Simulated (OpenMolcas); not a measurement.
# A workflow on NOF (nitrosyl fluoride), part 2 of 2

OpenMolcas 26.06. The steps go on from the part before.

## Step 5: The energy at SC-NEVPT2(4,4)/STO-3G (run 4)

The input, step4.input:

```
>>> EXPORT MOLCAS_PRINT=2

&GATEWAY
 BasLib
 $CurrDir
 Coord
 3
 angstrom
 O        1.451469      -0.118096       0.787025
 N        0.732049      -0.843606       0.312195
 F       -1.017290       0.239580      -0.534650
 Basis
 STO-3G
 Group
 NoSym

&SEWARD

&RASSCF
 FileOrb
 $CurrDir/step2.RasOrb
 Spin
 1
 Nactel
 4 0 0
 Inactive
 10
 Ras2
 4
 OrbListing
 Nothing
 OrbAppear
 Compact

&CASPT2
 SC-NEVPT2
 Frozen
 3
```

The basis set STO-3G is read from a file made from the Basis Set Exchange's data (not shown).

Launch:

```
$ export MOLCAS_MEM=1860
$ pymolcas step4.input > step4.log
```

The log of the run, shortened:

```text
--- Start Module: gateway ---
[...]
--- Stop Module: gateway /rc=_RC_ALL_IS_WELL_ ---
[...]
      Basis functions           15
[...]
--- Start Module: rasscf ---
[...]
      Number of active orbitals                  4
[...]
      Spin quantum number                      0.0
[...]
      Active orbitals                            4
[...]
      Number of CSFs                            20
[...]
      Number of root(s) required                 1
[...]
      Convergence after  4 iterations
[...]
      printout of CI-coefficients larger than  0.05 for root  1
      energy=    -225.559220
      conf/sym  1111     Coeff  Weight
             1  2200  -0.79249 0.62803
             6  2020   0.56582 0.32016
            14  0202   0.18294 0.03347
            20  0022  -0.12951 0.01677
      Natural orbitals and occupation numbers for root  1
      sym 1:   1.897953   1.324558   0.675439   0.102050
      ************************************************************************************************************************
      *                                                    Final results                                                     *
[...]
::    RASSCF root number  1 Total energy:   -225.55921987
[...]
      Total electronic charge=   24.000000
      Total            charge=   -0.000000
[...]
      Dipole Moment (debye):
      Origin of the operator (angstrom)=    0.2886   -0.1868    0.1388
                   X=  3.6328E-01               Y=  2.3682E-01               Z=  2.2577E-01           Total=  4.8890E-01
      Quadrupole Moment (debye*angstrom):
[...]
--- Stop Module: rasscf /rc=_RC_ALL_IS_WELL_ ---
[...]
--- Start Module: caspt2 ---
[...]
 ###    WARNING: User changed nr of frozen orbitals.                         ###
 ###############################################################################
[...]
      E2 (Variational):          -0.0644963813
[...]
      E2 (Variational):          -0.0641994626
      Total energy:            -225.6234193286
[...]
      Reference weight:           0.97331
[...]
::    SC-NEVPT2 Root  1     Total energy:   -225.62341933
[...]
--- Stop Module: caspt2 /rc=_RC_ALL_IS_WELL_ ---
[...]
```

Run time: 3.6 s. Hardware: 1 thread of Arm Neoverse N1, shared host; peak memory 0.37 GiB.

## Step 6: A single-point energy at MRCI(4,4)/STO-3G (run 5)

The input, step5.input:

```
&GATEWAY
 BasLib
 $CurrDir
 Coord
 3
 angstrom
 O        1.451469      -0.118096       0.787025
 N        0.732049      -0.843606       0.312195
 F       -1.017290       0.239580      -0.534650
 Basis
 STO-3G
 Group
 NoSym

&SEWARD

&RASSCF
 FileOrb
 $CurrDir/step2.RasOrb
 Spin
 1
 Nactel
 4 0 0
 Inactive
 10
 Ras2
 4
 OrbListing
 Nothing
 OrbAppear
 Compact

&MOTRA
 LumOrb
 Frozen
 3

&GUGA
 Electrons
 18
 Spin
 1
 Inactive
 7
 Active
 4
 CIAll
 1

&MRCI
 SDCI
```

The basis set STO-3G is read from a file made from the Basis Set Exchange's data (not shown).

Launch:

```
$ export MOLCAS_MEM=1860
$ pymolcas step5.input > step5.log
```

The log of the run, shortened:

```text
--- Start Module: gateway ---
[...]
--- Stop Module: gateway /rc=_RC_ALL_IS_WELL_ ---
[...]
      Basis functions           15
[...]
      Number of active orbitals                  4
[...]
      Spin quantum number                      0.0
[...]
      Active orbitals                            4
[...]
      Number of CSFs                            20
[...]
      Number of root(s) required                 1
[...]
      Convergence after  4 iterations
[...]
      printout of CI-coefficients larger than  0.05 for root  1
      energy=    -225.559220
      conf/sym  1111     Coeff  Weight
             1  2200  -0.79249 0.62803
             6  2020   0.56582 0.32016
            14  0202   0.18294 0.03347
            20  0022  -0.12951 0.01677
      Natural orbitals and occupation numbers for root  1
      sym 1:   1.897953   1.324558   0.675439   0.102050
      ************************************************************************************************************************
      *                                                    Final results                                                     *
[...]
::    RASSCF root number  1 Total energy:   -225.55921987
[...]
      Dipole Moment (debye):
      Origin of the operator (angstrom)=    0.2886   -0.1868    0.1388
                   X=  3.6328E-01               Y=  2.3682E-01               Z=  2.2577E-01           Total=  4.8890E-01
      Quadrupole Moment (debye*angstrom):
[...]
      *** WARNING: Default frozen orbitals is overwritten by user input.
      *** Default values:   3
[...]
--- Start Module: guga ---
[...]
--- Stop Module: guga /rc=_RC_ALL_IS_WELL_ ---
--- Start Module: mrci ---
[...]
       (But an ACPF correction will be computed)
       USE THE DEFAULT ACPF G-VALUE GFAC=  0.11111111111111110
[...]
                      CI ENERGY:  -225.63788213
[...]
                ACPF CORRECTION:    -0.00374981
[...]
      Total electronic charge=   24.000000
      Total            charge=    0.000000
[...]
     ACPF CORRECTION:     -0.00374981
[...]
  CI State   1     Total energy:   -225.63788213     QDav:     -0.00424383     QACPF:     -0.00374981
[...]
--- Stop Module: mrci /rc=_RC_ALL_IS_WELL_ ---
[...]
```

Run time: 5.7 s. Hardware: 1 thread of Arm Neoverse N1, shared host; peak memory 0.37 GiB.

## Step 7: Results

The summary covers parts 1 to 2.

```
                                                    quantity                value
                             run 1, UHF/STO-3G: total energy        -225.50754 Eh
                            run 1, UHF/STO-3G: dipole moment               0.29 D
                              run 1, UHF/STO-3G: HOMO energy             -8.77 eV
                              run 1, UHF/STO-3G: LUMO energy              6.43 eV
                            run 1, UHF/STO-3G: HOMO–LUMO gap             15.20 eV
                                     run 1, UHF/STO-3G: ⟨S²⟩                1.076
                     run 2, CASSCF(4,4)/STO-3G: total energy        -225.55922 Eh
   run 2, CASSCF(4,4)/STO-3G: dipole moment (CASSCF density)               0.49 D
                  run 4, SC-NEVPT2(4,4)/STO-3G: total energy        -225.62342 Eh
run 4, SC-NEVPT2(4,4)/STO-3G: dipole moment (CASSCF density)               0.49 D
                       run 5, MRCI(4,4)/STO-3G: total energy        -225.63788 Eh
     run 5, MRCI(4,4)/STO-3G: dipole moment (CASSCF density)               0.49 D
                                   run 3, CASPT2(4,4)/STO-3G  no result (crashed)
```

What this shows: ⟨S²⟩ (run 1, UHF/STO-3G) is 1.08 where a pure singlet has 0.00: the reference is spin-contaminated. Mulliken charges (run 1, UHF/STO-3G) run from -0.06 on O1 to +0.06 on N2; they depend strongly on the basis. 1 of the 5 runs did not end normally.
